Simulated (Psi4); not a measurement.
# UM06-2X/def2-TZVP run of SiH3O2 (SMILES [O][SiH2]O)

Aim: the vertical doublet–quartet gap of SiH3O2 at UM06-2X/def2-TZVP, from 2 runs. 

Program for the calculation: Psi4 1.11.

2 further runs of the same task are left out: 2 set aside as unsound or not needed.

### Step 1. Starting point

The species is SiH3O2 (6 atoms), meant as a doublet with charge 0. As SMILES, `[O][SiH2]O`. The coordinates come from a PBE0-D4/def2-TZVP relaxation. This is one conformer, not always the lowest.

Bond lengths: O1–Si2 1.647 Å, Si2–O3 1.632 Å, Si2–H4 1.494 Å, Si2–H5 1.479 Å, O3–H6 0.959 Å. Angles: O1–Si2–O3 117.2°, O1–Si2–H4 98.3°, O1–Si2–H5 110.2°, O3–Si2–H4 112.7°, O3–Si2–H5 105.0°, Si2–O3–H6 119.0°, H4–Si2–H5 113.8°.

### Step 2. Energy and gradient at UM06-2X/def2-TZVP

Contents of h3o2si.in:

```
memory 1600 mb

molecule system {
  0 2
  O
  Si 1 1.647442
  O 2 1.63214 1 117.21792
  H 2 1.49439 3 112.70711 1 -112.99337
  H 2 1.478845 4 113.81224 1 -116.41695
  H 3 0.95853 2 119.0274 5 179.93881
  units angstrom
  symmetry c1
}

set {
  reference uks
  puream true
  e_convergence 1e-09
  d_convergence 1e-08
  scf_type pk
  dft_radial_points 99
  dft_spherical_points 590
  maxiter 200
}

e_tot, wfn = gradient('m06-2x/def2-TZVP', return_wfn=True)
oeprop(wfn, 'DIPOLE', 'LOWDIN_CHARGES', 'QUADRUPOLE')
```

Run with:

```bash
$ psi4 -n 1 h3o2si.in h3o2si.out
```

h3o2si.out:

```text
[...]
  Running in c1 symmetry.
[...]
  Nuclear repulsion =  110.735251700059365
[...]
  Multiplicity = 2
[...]
  Nalpha       = 17
  Nbeta        = 16
[...]
    Number of basis functions: 117
[...]
   @UKS iter   1:  -441.43004461864444   -4.73473e-01   7.02603e-03 ADIIS/DIIS
[...]
   @UKS iter  20:  -441.74359774741828   -4.26326e-12   5.66496e-09 DIIS
[...]
   @S^2 Observed:                7.547276951E-01
[...]
    Orbital Energies [Eh]
    ---------------------
    Alpha Occupied:
       1A    -67.047383     2A    -19.681992     3A    -19.643896
       4A     -5.583385     5A     -3.894917     6A     -3.894242
       7A     -3.893532     8A     -1.149917     9A     -1.120411
      10A     -0.660305    11A     -0.566708    12A     -0.521027
      13A     -0.494759    14A     -0.479262    15A     -0.435442
      16A     -0.429456    17A     -0.393818
    Alpha Virtual:
      18A      0.039673    19A      0.063725    20A      0.102799
      21A      0.122547    22A      0.132291    23A      0.187035
      24A      0.212380    25A      0.245815    26A      0.261479
[...]
  @UKS Final Energy:  -441.74359774741828
   => Energetics <=
    Nuclear Repulsion Energy =            110.7352517000593650
    One-Electron Energy =                -830.5266137399619311
    Two-Electron Energy =                 296.7459354129555322
    DFT Exchange-Correlation Energy =     -18.6981711204712475
    Empirical Dispersion Energy =           0.0000000000000000
    VV10 Nonlocal Energy =                  0.0000000000000000
    Total Energy =                       -441.7435977474182778
[...]
  -Total Gradient:
     Atom            X                  Y                   Z
    ------   -----------------  -----------------  -----------------
       1        0.000858409964     0.001711931052     0.003732481197
       2       -0.000929231227    -0.006200741830    -0.008100463933
       3       -0.000037672409    -0.001702020396     0.002608253090
       4        0.003735143209     0.002859999729     0.000056239333
       5       -0.003000956026     0.001988814085     0.002024681294
       6       -0.000651630718     0.001367943971    -0.000286458210
[...]
 Multipole Moments:
 ------------------------------------------------------------------------------------
     Multipole            Electronic (a.u.)      Nuclear  (a.u.)        Total (a.u.)
 ------------------------------------------------------------------------------------
 L = 1.  Multiply by 2.5417464519 to convert [e a0] to [Debye]
 Dipole X            :         -0.2662923            0.6878178            0.4215254
 Dipole Y            :         -0.6826888            0.4874846           -0.1952042
 Dipole Z            :         -1.3863611            1.7895271            0.4031661
 Magnitude           :                                                    0.6150864
 L = 2.  Multiply by 1.3450342976 to convert [e a0^2] to [Debye ang]
 Quadrupole XX       :        -30.0879097           12.6509006          -17.4370090
 Quadrupole XY       :          1.8557945           -3.7223806           -1.8665861
[...]
```

Wall time 66 s (1 thread of Intel Xeon 6975P-C (Granite Rapids), shared host); peak memory 0.71 GiB.

### Step 3. The quartet

Contents of job.json:

```json
{
 "schema_name": "qcschema_input",
 "schema_version": 1,
 "molecule": {
  "schema_name": "qcschema_molecule",
  "schema_version": 2,
  "symbols": ["O", "Si", "O", "H", "H", "H"],
  "geometry": [-3.15943311, -0.92653272, 0.21013755, -0.38833872, 0.30311207, -0.49775386, 1.7946729, 0.20824782, 1.67902166, 0.22109796, -1.32337521, -2.72441815, -0.66801819, 3.01260139, -1.12249732, 2.2797656, -1.3951848, 2.36801581],
  "molecular_charge": 0,
  "molecular_multiplicity": 4,
  "fix_symmetry": "c1",
  "fix_com": true,
  "fix_orientation": true
 },
 "driver": "gradient",
 "model": {
  "method": "m06-2x",
  "basis": "def2-TZVP"
 },
 "keywords": {
  "reference": "uks",
  "puream": true,
  "e_convergence": 1e-09,
  "d_convergence": 1e-08,
  "scf_type": "pk",
  "dft_radial_points": 99,
  "dft_spherical_points": 590,
  "maxiter": 200,
  "scf_properties": ["QUADRUPOLE", "MAYER_INDICES", "WIBERG_LOWDIN_INDICES"]
 }
}
```

Run with:

```bash
$ psi4 --qcschema job.json -n 1 --memory 1600MB
```

stdout, cut to the lines that bear on the results:

```text
[...]
  Running in c1 symmetry.
[...]
  Nuclear repulsion =  110.735256139634899
[...]
  Multiplicity = 4
[...]
  Nalpha       = 18
  Nbeta        = 15
[...]
    Number of basis functions: 117
[...]
   @UKS iter   1:  -441.24701841438281   -2.90447e-01   5.79708e-03 ADIIS/DIIS
[...]
   @UKS iter  28:  -441.45380183019660   -2.31353e-11   9.76596e-09 DIIS
[...]
   @S^2 Observed:                3.764891672E+00
[...]
  @UKS Final Energy:  -441.45380183019660
   => Energetics <=
    Nuclear Repulsion Energy =            110.7352561396348989
    One-Electron Energy =                -829.1112427969214878
    Two-Electron Energy =                 295.5594386557635289
    DFT Exchange-Correlation Energy =     -18.6372538286735434
    Empirical Dispersion Energy =           0.0000000000000000
    VV10 Nonlocal Energy =                  0.0000000000000000
    Total Energy =                       -441.4538018301965963
[...]
 Multipole Moments:
 ------------------------------------------------------------------------------------
     Multipole            Electronic (a.u.)      Nuclear  (a.u.)        Total (a.u.)
 ------------------------------------------------------------------------------------
 L = 1.  Multiply by 2.5417464519 to convert [e a0] to [Debye]
 Dipole X            :         14.3933403          -14.5219784           -0.1286381
 Dipole Y            :          1.1567885           -1.2086688           -0.0518804
 Dipole Z            :         -7.2316377            6.6658200           -0.5658177
 Magnitude           :                                                    0.5825711
 L = 2.  Multiply by 1.3450342976 to convert [e a0^2] to [Debye ang]
 Quadrupole XX       :       -133.6608100          113.4267084          -20.2341015
 Quadrupole XY       :        -20.4252543           19.2747344           -1.1505199
[...]
  -Total Gradient:
     Atom            X                  Y                   Z
    ------   -----------------  -----------------  -----------------
       1        0.039862119330     0.010997934238     0.006114353171
       2       -0.039598163429    -0.015223839259    -0.028112792213
       3       -0.003660061417    -0.024394039275     0.014573335787
       4       -0.000220745884     0.013219200375     0.012547534349
       5        0.006984670656    -0.003690330954     0.000651156529
       6       -0.003305885897     0.019100086549    -0.005799388200
[...]
```

The result, in JSON:

```text
{
 "driver": "gradient",
 "model": {
  "method": "m06-2x",
  "basis": "def2-TZVP"
 },
 "success": true,
 "return_result": [0.03986211933006281, 0.010997934237733972, 0.00611435317121084, -0.03959816342876976, -0.015223839259124346, -0.028112792212860074, -0.003660061417016247, -0.024394039275075274, 0.01457333578668421, -0.00022074588363730357, 0.013219200375496742, 0.012547534348827556, 0.006984670655995044, -0.0036903309539584317, 0.0006511565292988165, -0.003305885896618052, 0.019100086548791306, -0.0057993882004339845],
 "properties": {
  "calcinfo_nbasis": 117,
  "calcinfo_nmo": 117,
  "calcinfo_nalpha": 18,
  "calcinfo_nbeta": 15,
  "calcinfo_natom": 6,
  "nuclear_repulsion_energy": 110.7352561396349,
  "return_energy": -441.4538018301966,
  "return_gradient": [0.03986211933006281, 0.010997934237733972, 0.00611435317121084, -0.03959816342876976, -0.015223839259124346, -0.028112792212860074, -0.003660061417016247, -0.024394039275075274, 0.01457333578668421, -0.00022074588363730357, 0.013219200375496742, 0.012547534348827556, 0.006984670655995044, -0.0036903309539584317, 0.0006511565292988165, -0.003305885896618052, 0.019100086548791306, -0.0057993882004339845],
  "scf_one_electron_energy": -829.1112427969215,
  "scf_two_electron_energy": 295.55943865576353,
  "scf_xc_energy": -18.637253828673543,
  "scf_dipole_moment": [-0.12863811437898676, -0.051880382605466124, -0.5658177252675696],
  "scf_total_energy": -441.4538018301966,
  "scf_total_gradient": [0.03986211933006281, 0.010997934237733972, 0.00611435317121084, -0.03959816342876976, -0.015223839259124346, -0.028112792212860074, -0.003660061417016247, -0.024394039275075274, 0.01457333578668421, -0.00022074588363730357, 0.013219200375496742, 0.012547534348827556, 0.006984670655995044, -0.0036903309539584317, 0.0006511565292988165, -0.003305885896618052, 0.019100086548791306, -0.0057993882004339845],
  "scf_iterations": 28
 }
}
```

Run time: 87 s. Hardware: 1 thread of Intel Xeon 6975P-C (Granite Rapids), shared host; peak memory 0.72 GiB.

### Step 4. What came out

At UM06-2X/def2-TZVP:

| quantity | value |
| --- | --- |
| doublet: total energy | -441.74360 Eh |
| doublet: dipole moment | 1.56 D |
| doublet: HOMO energy (highest over α and β) | -10.72 eV |
| doublet: LUMO energy (lowest over α and β) | -3.31 eV |
| doublet: ⟨S²⟩ | 0.755 |
| doublet: largest force on an atom | 0.527 eV/Å |
| quartet: total energy | -441.45380 Eh |
| quartet: dipole moment | 1.48 D |
| quartet: HOMO energy (highest over α and β) | -2.61 eV |
| quartet: ⟨S²⟩ | 3.765 |
| quartet: largest force on an atom | 2.617 eV/Å |
| vertical energy of the quartet above the doublet | 7.886 eV |

In words: At this shape the quartet lies 7.89 eV (182 kcal/mol) above the doublet. The largest force (doublet) is 0.53 eV/Å: the shape isn't a stationary point for this species at this level.
